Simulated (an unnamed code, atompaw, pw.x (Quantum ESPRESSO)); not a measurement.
## radium (fcc): variants of one PAW (atompaw) potential in the solid

* Element: radium
* Generator: atompaw 4.2.0.5
* Type: PAW
* Functional: PBEsol
* Relativity: scalar-relativistic
* Frozen core: [Xe] 4f14 5d10
* Valence charge: 10
* Reference configuration: 6s2 6p6 6d0 7s2 7p0
* Partial waves: 6s (bound): rc 2.45 bohr; 7s (bound): rc 3.00 bohr; 6p (bound): rc 3.00 bohr; 7p (bound, empty): rc 3.00 bohr; 6d (bound, empty): rc 3.00 bohr; 6d channel at 5.05 Ry: rc 3.00 bohr
* Local potential: bessel scheme, radius 2.70 bohr
* Core correction: smooth core density matched at 2.50 bohr
* Augmentation charge: sinc compensation charge, radius 2.70 bohr; PAW radius 3.00 bohr; waves and projectors: custom rrkj vanderbiltortho

Crystal test: fcc Ra in pw.x 7.5, no spin, 9³ k-points, Fermi–Dirac smearing 0.01 Ry, cutoffs set for each file from its atomic test. The reference is all-electron LAPW (unnamed code) with the same functional, mesh and smearing; V0 and B0 come from Birch–Murnaghan fits to the pressures at five volumes. Errors are pseudo minus all-electron; Δ is the rms difference of the E(V) curves that follow from these fits, minima aligned, over ±6 % about the mean V0. Mesh and smearing are coarse, so the numbers serve the comparison and aren't converged zero-temperature values; the lattice is a test structure that the element need not adopt.

All-electron: a0 = 6.389 Å (V0 = 65.19 Å³/atom), B0 = 7.8 GPa.

1 further variants are left out: they gave no file fit for a test, a broken result, the same result as the base, or pressures whose basis-set error rivals the error shown.

| change | cutoffs (Ry) | pw.x | a0 (Å) | a0 error (%) | B0 error (%) | Δ (meV/atom) | mean pressure error (GPa) |
| --- | --- | --- | --- | --- | --- | --- | --- |
| base | 40/400 | converged | 6.420 | +0.50 | +2.4 | 1.7 | +0.10 |
| wave 6d channel at 5.05 Ry: rc 3.00 bohr becomes 6d channel at 5.05 Ry: rc 2.48 bohr | 40/400 | converged | 6.414 | +0.39 | +2.5 | 1.4 | +0.08 |
| core correction smooth core density matched at 2.68 bohr | 40/400 | converged | 6.420 | +0.49 | +2.4 | 1.7 | +0.10 |
| all radii scaled by about 0.91 (s 2.24, p 2.74, d 2.74 bohr); local potential bessel scheme, radius 2.48 bohr; augmentation sinc compensation charge, radius 2.48 bohr; PAW radius 2.74 bohr; waves and projectors: custom rrkj vanderbiltortho; core correction smooth core density matched at 2.28 bohr | 40/400 | converged | 6.410 | +0.33 | +2.0 | 1.1 | +0.07 |

Task: Give the row for: augmentation besselshape compensation charge, radius 2.70 bohr; PAW radius 3.00 bohr; waves and projectors: custom rrkj vanderbiltortho.

Result: pw.x: converged; mean pressure error (GPa): +0.10; a0 (Å): 6.420; a0 error (%): +0.49; B0 error (%): +2.4; Δ (meV/atom): 1.7.

Timing: 5 of the runs behind this (atompaw) needed 25 to 38 s of wall time each (median 27 s), on one thread of Intel Xeon Platinum 8259CL. Launch command: `atompaw < Ra.input > Ra.log`. The hosts were shared with other jobs, which can slow a run.
